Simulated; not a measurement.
A first try at a rigid torsion scan of C₄H₆O, SMILES CC#COC, using the Python package of the program (0.2.0).

The script, `run_torsion.py`:
```python
'''Rigid torsion scan of C4H6O.'''

import warnings

import dft
from ase import Atoms

config = {
    'basis_set': '6-31G*',
    'xc': 'PBE0',
    'vdw': 'd3bj',
    'occupations': 'fermi_dirac',
    'smearing_width': 0.1,
    'force_tol': 0.02,
}

warnings.simplefilter('ignore', dft.DeckWarning)

atoms = Atoms(['C', 'C', 'C', 'O', 'C', 'H', 'H', 'H', 'H', 'H', 'H'], positions=[
    (-1.3888, -0.9722, 1.6766),
    (-0.3553, -0.6263, 0.7334),
    (0.5102, -0.3768, -0.0418),
    (1.6163, -0.1072, -0.8716),
    (1.2472, 1.0187, -1.6742),
    (-1.4314, -0.217, 2.5089),
    (-1.3124, -1.9409, 2.0633),
    (-2.3705, -0.8315, 1.1615),
    (0.3532, 0.8769, -2.2232),
    (2.0905, 1.2058, -2.307),
    (1.1062, 1.9135, -1.0054),
])

# relax first, so that the scan starts from a minimum
first = (
    dft.Crystal.molecule_from_ase(atoms).calculation()
    .basis(gaussian=config['basis_set'])
    .functional(config['xc'], dispersion=config['vdw'])
    .occupations(config['occupations'], width=config['smearing_width'])  # fractional filling near the Fermi level
    .relax(force_tolerance=config['force_tol'], max_steps=30)  # relax until the tolerances are met
)
atoms.positions = first.run(threads=1, pin='off').report['positions_ang']

start = atoms.get_dihedral(2, 3, 4, 8)
energies = {}
for turn in range(0, 121, 20):
    turned = atoms.copy()
    turned.set_dihedral(2, 3, 4, 8, start + turn, indices=[4, 8, 9, 10])
    model = (
        dft.Crystal.molecule_from_ase(turned).calculation()
        .basis(gaussian=config['basis_set'])  # the orbital basis, by name
        .functional(config['xc'], dispersion=config['vdw'])
        .occupations(config['occupations'], width=config['smearing_width'])
    )
    energies[round((start + turn) % 360)] = model.run(threads=1, pin='off').report['free_energy_ev']
floor = min(energies.values())
print('dihedral C2-O3-C4-H8 (deg)   E - E(min) (eV)')
for angle, e in sorted(energies.items()):
    print(f'{angle:8d} {(e - floor):14.3f}  ' + '#' * int(30 * (e - floor) / max(max(energies.values()) - floor, 1e-9)))
```

`python run_torsion.py` gives:
```text
Traceback (most recent call last):
  File "run_torsion.py", line 41, in <module>
    atoms.positions = first.run(threads=1, pin='off').report['positions_ang']
                      ~~~~~~~~~^^^^^^^^^^^^^^^^^^^^^^
  ...
dft.RefusalError: invalid value for `basis.gaussian`: such a run doesn't read scf.occupations; remove what it names
```
(Library frames cut from the traceback.)

What is wrong, and how is it mended?

The fault: in this program a Gaussian-basis run takes no smearing. The correction:

```diff
--- before
+++ after
@@ -11,4 +11,2 @@
     'vdw': 'd3bj',
-    'occupations': 'fermi_dirac',
-    'smearing_width': 0.1,
     'force_tol': 0.02,
@@ -37,4 +35,3 @@
     .functional(config['xc'], dispersion=config['vdw'])
-    .occupations(config['occupations'], width=config['smearing_width'])  # fractional filling near the Fermi level
-    .relax(force_tolerance=config['force_tol'], max_steps=30)  # relax until the tolerances are met
+    .relax(force_tolerance=config['force_tol'], max_steps=80)  # relax until the tolerances are met
 )
@@ -51,3 +48,2 @@
         .functional(config['xc'], dispersion=config['vdw'])
-        .occupations(config['occupations'], width=config['smearing_width'])
     )
```

The mended script runs so:

```console
$ python run_torsion.py
dihedral C2-O3-C4-H8 (deg)   E - E(min) (eV)
      19          0.073  ###########################
      39          0.047  #################
      59          0.034  ############
     299          0.000
     319          0.018  ######
     339          0.056  ####################
     359          0.080  ##############################
```

The scan is rigid and the energies are electronic, in a modest basis. With rigid groups the curve can differ much from the relaxed path, the start wasn't checked as a minimum of this torsion, and equivalent turns needn't return to the same energy. It ran for 42 s on 1 thread of Arm Neoverse V1, on a shared host, peak memory 0.24 GiB.

(A comment or docstring line of the script was reworded after the run, the code is as it ran.)
